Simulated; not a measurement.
# Cost against result

The pair of H$_{3}$O⁺ (SMILES [OH3+], atoms 1–4) and OCS (SMILES O=C=S, atoms 5–7), both closed shells, in one local arrangement (a lower one may exist), relaxed at PBE0-D4/def2-TZVP:

O1  (-0.064, 0.198, -1.548)
H2  (0.476, -0.407, -2.083)
H3  (-0.076, -0.042, -0.525)
H4  (-0.949, 0.308, -1.932)
O5  (-0.115, -0.407, 0.836)
C6  (0.180, -0.044, 1.920)
S7  (0.548, 0.394, 3.332)
(Å)

Interaction energies are counterpoise-corrected; the time is that of the whole pair.

Basis: as named in each row; cores frozen in the correlated methods. B3LYP uses VWN-RPA correlation. Extrapolation: Hartree–Fock as exp(−7.88 √X), correlation as X^−2.97.

Times are rough, for one single point on 4 threads of a shared host (Arm Neoverse V1).

The estimate by CCSD(T) at an estimated basis limit (MP2 extrapolated from triple and quadruple zeta, plus CCSD(T) − MP2 in triple zeta) is -23.35 kcal/mol.

```json
{"method": "HF", "basis": "STO-3G", "time (s)": "under 1", "interaction energy (kcal/mol)": "-30.39", "method less estimate": "-7.04"}
{"method": "PBE-D4", "basis": "STO-3G", "time (s)": "under 1", "interaction energy (kcal/mol)": "-37.90", "method less estimate": "-14.55"}
{"method": "SPW92", "basis": "def2-SVP", "time (s)": "under 1", "interaction energy (kcal/mol)": "-29.33", "method less estimate": "-5.98"}
{"method": "B3LYP-D4", "basis": "6-31G", "time (s)": "under 1", "interaction energy (kcal/mol)": "-26.32", "method less estimate": "-2.97"}
{"method": "PBE-D4", "basis": "def2-SVP", "time (s)": "under 1", "interaction energy (kcal/mol)": "-24.44", "method less estimate": "-1.09"}
{"method": "PBE0-D4", "basis": "def2-SVP", "time (s)": "under 1", "interaction energy (kcal/mol)": "-24.42", "method less estimate": "-1.07"}
{"method": "CCSD(T)", "basis": "def2-SVP", "time (s)": "1", "interaction energy (kcal/mol)": "-21.51", "method less estimate": "1.84"}
{"method": "PBE-D4", "basis": "def2-TZVPPD", "time (s)": "1", "interaction energy (kcal/mol)": "-24.83", "method less estimate": "-1.48"}
{"method": "revPBE-D4", "basis": "def2-TZVPPD", "time (s)": "1", "interaction energy (kcal/mol)": "-23.40", "method less estimate": "-0.05"}
{"method": "BLYP-D4", "basis": "def2-TZVPPD", "time (s)": "2", "interaction energy (kcal/mol)": "-24.56", "method less estimate": "-1.21"}
{"method": "PBE0-D4", "basis": "def2-TZVPPD", "time (s)": "2", "interaction energy (kcal/mol)": "-24.86", "method less estimate": "-1.51"}
{"method": "HSE06-D4", "basis": "def2-TZVPPD", "time (s)": "2", "interaction energy (kcal/mol)": "-24.84", "method less estimate": "-1.49"}
{"method": "B3LYP-D4", "basis": "def2-TZVPPD", "time (s)": "2", "interaction energy (kcal/mol)": "-24.99", "method less estimate": "-1.64"}
{"method": "wB97M-V", "basis": "def2-SVP", "time (s)": "2", "interaction energy (kcal/mol)": "-23.87", "method less estimate": "-0.52"}
{"method": "r2SCAN-D4", "basis": "def2-TZVPPD", "time (s)": "3", "interaction energy (kcal/mol)": "-24.30", "method less estimate": "-0.96"}
{"method": "B2PLYP", "basis": "def2-TZVPPD", "time (s)": "4", "interaction energy (kcal/mol)": "-23.49", "method less estimate": "-0.14"}
{"method": "wB97X-V", "basis": "def2-TZVPPD", "time (s)": "5", "interaction energy (kcal/mol)": "-23.45", "method less estimate": "-0.10"}
{"method": "B97M-V", "basis": "def2-TZVPPD", "time (s)": "5", "interaction energy (kcal/mol)": "-23.24", "method less estimate": "0.11"}
{"method": "wB97M-V", "basis": "def2-TZVPPD", "time (s)": "6", "interaction energy (kcal/mol)": "-23.78", "method less estimate": "-0.44"}
{"method": "MP2", "basis": "def2-QZVPPD", "time (s)": "9", "interaction energy (kcal/mol)": "-22.69", "method less estimate": "0.65"}
{"method": "CCSD(T)", "basis": "def2-TZVPPD", "time (s)": "51", "interaction energy (kcal/mol)": "-22.64", "method less estimate": "0.70"}
```

T1 diagnostic: at most 0.021.
